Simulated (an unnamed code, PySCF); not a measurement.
Dissociation curve of CHF3, SMILES FC(F)F, singlet. The C2–H5 bond (C2 also carries F, F, F; H5 carries nothing else) is pulled apart rigidly from the PBE0/def2-TZVP optimised geometry.

Methods: UHF/cc-pVDZ (PySCF); RHF/cc-pVDZ (PySCF); UKS-M06-2X = unrestricted M06-2X/cc-pVDZ (PySCF); RKS-M06-2X = restricted M06-2X/cc-pVDZ (PySCF); UKS-BLYP = unrestricted BLYP/cc-pVDZ (PySCF); RKS-BLYP = restricted BLYP/cc-pVDZ run with PySCF 2.14.0; UKS-PBE0 = unrestricted PBE0/cc-pVDZ in PySCF; RKS-PBE0 = PySCF with restricted PBE0/cc-pVDZ; UKS-PBE = unrestricted PBE/cc-pVDZ (unnamed code); RKS-PBE = restricted PBE/cc-pVDZ (unnamed code); UKS-B3LYP/6-31G* = unrestricted B3LYP/6-31G*, spherical d run with PySCF; RKS-B3LYP/6-31G* = PySCF with restricted B3LYP/6-31G*, spherical d; UKS-LDA (SVWN5)/6-31G* = PySCF with unrestricted LDA (SVWN5)/6-31G*, spherical d; RKS-LDA (SVWN5)/6-31G* = restricted LDA (SVWN5)/6-31G*, spherical d run with PySCF.

Scanned distances (Å): 0.87, 0.94, 0.98, 1.02, 1.07, 1.09, 1.14, 1.19, 1.27, 1.36, 1.48, 1.65, 1.80, 1.95, 2.20, 2.43, 2.64, 2.94, 3.31, 3.78.

**Question.** Where does the unrestricted solution first break spin symmetry (<S²> of 0.01 or more)?

**Answer.** UHF: between 1.48 and 1.65 Å; UKS-M06-2X: between 1.95 and 2.20 Å; UKS-BLYP: between 1.95 and 2.20 Å; UKS-PBE0: between 1.95 and 2.20 Å; UKS-PBE: between 1.95 and 2.20 Å; UKS-B3LYP/6-31G*: between 1.95 and 2.20 Å; UKS-LDA (SVWN5)/6-31G*: between 2.20 and 2.43 Å.

```csv
R / Å,<S²> UHF,E(RHF) − E(UHF) / kJ/mol,<S²> UKS-M06-2X,E(RKS-M06-2X) − E(UKS-M06-2X) / kJ/mol,<S²> UKS-BLYP,E(RKS-BLYP) − E(UKS-BLYP) / kJ/mol,<S²> UKS-PBE0,E(RKS-PBE0) − E(UKS-PBE0) / kJ/mol,<S²> UKS-PBE,E(RKS-PBE) − E(UKS-PBE) / kJ/mol,<S²> UKS-B3LYP/6-31G*,E(RKS-B3LYP/6-31G*) − E(UKS-B3LYP/6-31G*) / kJ/mol,<S²> UKS-LDA (SVWN5)/6-31G*,E(RKS-LDA (SVWN5)/6-31G*) − E(UKS-LDA (SVWN5)/6-31G*) / kJ/mol
0.87,0.00,0.0,0.00,0.0,0.00,0.0,0.00,0.0,0.00,0.0,0.00,0.0,0.00,0.0
0.94,0.00,0.0,0.00,0.0,0.00,0.0,0.00,0.0,0.00,0.0,0.00,0.0,0.00,0.0
0.98,0.00,0.0,0.00,0.0,0.00,0.0,0.00,0.0,0.00,0.0,0.00,0.0,0.00,0.0
1.02,0.00,0.0,0.00,0.0,0.00,0.0,0.00,0.0,0.00,0.0,0.00,0.0,0.00,0.0
1.07,0.00,0.0,0.00,0.0,0.00,0.0,0.00,0.0,0.00,0.0,0.00,0.0,0.00,0.0
1.09,0.00,0.0,0.00,0.0,0.00,0.0,0.00,0.0,0.00,0.0,0.00,0.0,0.00,0.0
1.14,0.00,0.0,0.00,0.0,0.00,0.0,0.00,0.0,0.00,0.0,0.00,0.0,0.00,0.0
1.19,0.00,0.0,0.00,0.0,0.00,0.0,0.00,0.0,0.00,0.0,0.00,0.0,0.00,0.0
1.27,0.00,0.0,0.00,0.0,0.00,0.0,0.00,0.0,0.00,0.0,0.00,0.0,0.00,0.0
1.36,0.00,0.0,0.00,0.0,0.00,0.0,0.00,0.0,0.00,0.0,0.00,0.0,0.00,0.0
1.48,0.00,0.0,0.00,0.0,0.00,0.0,0.00,0.0,0.00,0.0,0.00,0.0,0.00,0.0
1.65,0.09,0.7,0.00,0.0,0.00,0.0,0.00,0.0,0.00,0.0,0.00,0.0,0.00,0.0
1.80,0.43,24.2,0.00,0.0,0.00,0.0,0.00,0.0,0.00,0.0,0.00,0.0,0.00,0.0
1.95,0.65,67.1,0.00,0.0,0.00,0.0,0.00,0.0,0.00,0.0,0.00,0.0,0.00,0.0
2.20,0.84,152.5,0.52,18.2,0.13,1.0,0.52,18.7,0.07,0.1,0.41,12.4,0.00,0.0
2.43,0.92,230.1,0.79,60.9,0.47,12.8,0.76,54.7,0.55,13.6,0.68,41.0,0.29,3.0
2.64,0.96,294.4,0.90,103.3,0.69,30.1,0.88,90.4,0.78,35.1,0.83,71.3,0.59,16.9
2.94,0.99,373.3,0.96,158.8,0.87,56.8,0.95,136.6,0.92,67.1,0.93,112.6,0.82,43.0
3.31,1.00,451.0,0.00,—,0.96,85.3,0.99,181.4,0.98,99.5,0.98,154.4,0.00,—
3.78,1.00,523.4,0.00,—,0.99,110.9,1.00,220.3,1.00,127.3,1.00,191.3,0.00,—
```

Dashes: no converged value, or the column stops at the first point that the program doubted or that broke a chosen test of continuity, which isn't proof of a fault.
